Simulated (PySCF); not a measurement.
Lewis adducts of Ga(H)3. Isolated molecules, 0 K electronic values unless said otherwise. One relaxed conformer stands for each flexible species; it need not be the lowest. Strings in code marks are SMILES.

The dipole moment from two functionals at the same geometries (PBE0-D3(BJ)/def2-SVP), both in PySCF: PBE-D3(BJ)/def2-TZVP and ωB97X-D3(BJ)/def2-TZVP. 

```json
[
 {"species": "free Lewis acid", "PBE-D3(BJ)/def2-TZVP (D)": "0.00"},
 {"species": "adduct with NH3", "PBE-D3(BJ)/def2-TZVP (D)": "5.10"},
 {"species": "free base NH3 (`N`)", "PBE-D3(BJ)/def2-TZVP (D)": "1.75"},
 {"species": "free base H2O (`O`)", "PBE-D3(BJ)/def2-TZVP (D)": "2.05"},
 {"species": "free base N(CH3)3 (`CN(C)C`)", "PBE-D3(BJ)/def2-TZVP (D)": "0.31"},
 {"species": "free base O(CH3)2 (`COC`)", "PBE-D3(BJ)/def2-TZVP (D)": "1.06"},
 {"species": "adduct with CO ([Ga(H)3(CO)])", "PBE-D3(BJ)/def2-TZVP (D)": "1.74"},
 {"species": "free base pyridine (`c1ccncc1`)", "PBE-D3(BJ)/def2-TZVP (D)": "2.15"},
 {"species": "free base NCH (`C#N`)", "PBE-D3(BJ)/def2-TZVP (D)": "2.94"},
 {"species": "free base S(CH3)2", "PBE-D3(BJ)/def2-TZVP (D)": "1.51"}
]
```

Question: What does ωB97X-D3(BJ)/def2-TZVP give for each?

Answer: 
- free Lewis acid: 0.00
- adduct with NH3: 5.13
- free base NH3 (`N`): 1.80
- free base H2O (`O`): 2.11
- free base N(CH3)3 (`CN(C)C`): 0.47
- free base O(CH3)2 (`COC`): 1.20
- adduct with CO ([Ga(H)3(CO)]): 2.09
- free base pyridine (`c1ccncc1`): 2.23
- free base NCH (`C#N`): 3.08
- free base S(CH3)2: 1.59
Over these rows, drawn at random from the members with no instability flagged (it was tested for open shells, ions and some series alone), PBE minus ωB97X-D3(BJ): mean -0.11 D, from -0.34 D to 0.00 D.
